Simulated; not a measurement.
We consider fcc Pd, described by HSE06 (PAW).

An unreconstructed slab of the (100) face, with its geometry taken from r²SCAN and not relaxed again under HSE06 (forces of up to 0.20 eV/Å remain), has 6 atoms, two equal faces of 7.645 Å² each and an energy of -41850.0050 eV. A bulk cell of 2 atoms with the same orientation and in-plane k mesh has -13950.4698 eV. Energies are extrapolated to zero smearing.

Settings: plane-wave cutoff 500 eV, 10×10×1 k mesh (along the axes of the cell as run), Fermi–Dirac smearing 0.1 eV, scalar-relativistic PAW data made under PBE.

Worked out: γ = (E_slab − N E_bulk per atom)/2A = [-41850.0050 − 6 × (-13950.4698/2)]/(2 × 7.645) = 0.0919 eV/Å². With 16.022 J/m² per eV/Å² this is 1.47 J/m², or 0.70 eV per surface cell and face.

Note: exact exchange on metals is sensitive to the k mesh and can open a false gap; the run warned that the count of filled bands differs between k points; the run warned that its SCF threshold was loose for the stress; the run warned that its exchange threshold was loose for the stress.
